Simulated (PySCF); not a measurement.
From results back to the method.

Compound: C3H7P.
Z-matrix (Å and degrees, PBE0-D3(BJ)/def2-TZVP geometry), rows numbered from 1:
```
C 
C   1  1.3283
P   2  1.8099  1  126.42
C   3  1.8463  2  100.61  1   116.31
H   1  1.0855  2  121.72  3    -5.29
H   1  1.0851  2  121.54  3   174.20
H   2  1.0893  1  118.86  3  -174.13
H   3  1.4200  2   96.87  1    16.42
H   4  1.0901  3  112.91  2   -52.33
H   4  1.0917  3  108.97  2  -174.40
H   4  1.0918  3  108.58  2    68.70
```

The closed-shell ground state was solved 4 times with PySCF (density fitting, gas phase), always in the pcSseg-2 basis (249 functions), with these functionals: B97-2, KT3, PBE0 and wB97X-D. One conformer (not necessarily the lowest) at the PBE0-D3(BJ)/def2-TZVP geometry, without solvent, vibrations or thermal averaging.

| row | total energy (Eh) | HOMO (eV) | LUMO (eV) | dipole (D) |
| --- | --- | --- | --- | --- |
| P | -459.6351 | -6.59 | -0.34 | 1.25 |
| Q | -459.8733 | -8.40 | 1.43 | 1.26 |
| R | -464.4304 | -5.59 | -1.25 | 1.17 |
| S | -459.8933 | -6.36 | -0.37 | 1.24 |

**Question.** Which functional belongs to which row?

**Answer.** P = PBE0, Q = wB97X-D, R = KT3, S = B97-2. By rising HOMO–LUMO gap: KT3 (GGA) 4.34 eV; B97-2 (global hybrid, 21 % exact exchange) 5.99 eV; PBE0 (global hybrid, 25 % exact exchange) 6.25 eV; wB97X-D (range-separated hybrid) 9.83 eV. Total energies of different functionals aren't bounds to one another; each is stationary for its own functional.

Note: wB97X-D ran without an empirical dispersion term, which enters the total energy and its gradient alone.

Wall times with 11 atoms in the input: B97-2/pcSseg-2 NMR shielding, 39 s; PBE0/pcSseg-2 NMR shielding, 43 s; wB97X-D/pcSseg-2 NMR shielding, 47 s; KT3/pcSseg-2 NMR shielding, 49 s. They ran on one thread of Arm Neoverse N1. This isn't a like-for-like benchmark. The hosts were shared with other jobs.
